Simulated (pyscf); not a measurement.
`[F][Si]([SiH3])([SiH3])[SiH3]` + `[Cl][Cl]` → `[F][Si]([SiH3])([SiH3])[Cl]` + `[SiH3][Cl]`, a four-centre exchange (singlet surface; Si–Si, Cl–Cl broken, Cl–Si, Cl–Si formed). Optimised with ωB97X-D3(BJ)/def2-SVP in PySCF. Energies in kcal/mol from the separated reactants.

Small-basis levels: PySCF, no dispersion term, spherical d functions. AM1 to PM7: differences of heats of formation from MOPAC, which are fitted to 298 K values and so differ in kind from electronic energies by zero-point and thermal terms. GFN2-xTB: tblite. Cost: rough CPU time at the saddle relative to B3LYP/6-31G*, from one job on a shared machine.

```
level                   barrier  reaction energy        cost
----------------------  -------  ---------------  ----------
HF/3-21G                   69.1            -85.6        0.08
MP2/6-31G*                 55.6            -93.3         0.2
SVWN5/6-31G*               28.0            -83.5           –
PBE/6-31G*                 40.2            -81.8           –
B3LYP/STO-3G               54.4            -81.9         0.9
B3LYP/LANL2DZ              47.5            -71.9         0.5
B3LYP/6-31G*               52.1            -86.0           1
M06-2X/6-31G*              52.2            -90.1           2
GFN2-xTB                   15.8            -81.9           –
PM6                        15.5            -81.8           –
PM7                        62.0            -82.9           –
ωB97M-D3(BJ)/def2-TZVP     54.2            -88.3           –
```

Against the last row the barrier runs from -38.6 (PM6) to +14.9 kcal/mol (HF/3-21G). ωB97M-D3(BJ)/def2-TZVP has limits of its own. From the product side, •H₂Si–Cl + H• + F–Si(SiH₃)(SiH₃)–Cl lies, by one bond made or cut, 45.8 kcal/mol under this saddle at ωB97M-D3(BJ)/def2-TZVP. This is the saddle that the search found; another between the same sides may lie lower. A restricted solution here is unstable towards spin polarisation, so biradical character is likely and single-reference numbers are less safe.
